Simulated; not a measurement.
## A barrier at the coupled-cluster level

Start structure (CH4N2S, singlet), relaxed at PBE0-D4/def2-TZVP:

```
8
angstrom
H -0.2167 -1.8711 0.0283
N -0.0668 -1.0135 -0.4829
C -0.0015 0.0882 0.3303
S 0.0299 1.6531 -0.5307
N 0.0364 -0.0148 1.5906
H -0.6096 -0.9242 -1.3253
H 0.6165 1.2073 -1.6539
H 0.2118 0.8750 2.0437
```

The step: CH₄N₂S ([NH][C]([NH2])[SH]) → CH₄N₂S ([NH][C]([NH2])[SH]); bonds formed: H1–N5; bonds broken: H1–N2. Program: an electronic-structure code. Basis: def2-TZVPP and def2-QZVPP. Cores are frozen in the correlated methods. Extrapolation: Hartree–Fock as exp(−7.88 √X), correlation as X^−2.97. Energies below are by CCSD(T) at an estimated basis limit (MP2 extrapolated from triple and quadruple zeta, plus CCSD(T) − MP2 in triple zeta).

**Question.** What are the electronic barrier and the energy of the step, from the start structure to the end structure? (To be estimated.)

**Answer.** Computed: Barrier 193.0 kJ/mol; step energy 0.3 kJ/mol (uphill); reverse barrier, their difference, 192.6 kJ/mol. Barrier and step energy count from the start structure, the reverse barrier from the end structure.

The saddle point: One imaginary mode of 1947i cm⁻¹.
```
 pair  start (Å)  saddle (Å)  end (Å)
H1–N5       2.44        1.34     1.01
H1–N2       1.01        1.35     2.45
```

Zero-point energy (harmonic, PBE0-D4): ZPE is 153.0 kJ/mol at the start and 138.5 kJ/mol at the saddle, so the barrier goes from 193.0 to 178.5 kJ/mol.

First-order rate constant out of the start structure at 698 K by transition-state theory, with harmonic vibrational free energies alone and no tunnelling: ΔA‡ = 182.0 kJ/mol, so k = (kB T/h) exp(−ΔA‡/kB T) ≈ 10^0 s⁻¹ (an order of magnitude at best: rotation, the number of equivalent paths and anharmonicity are left out).

The T1 diagnostic stays at or below 0.017.

Labels in which every atom is bracketed show which atoms are joined, not bond orders.

For scale, one of the runs: CCSD(T)/def2-TZVPP, 191 basis functions, launched by `dft run in.yaml --threads 2 --pin off --events-out ev --progress --plain --max-ram 4352MiB`. The run took 64 s on 2 CPU threads of an Arm Neoverse V2 (shared host), with 2.1 GiB of host memory at its peak.
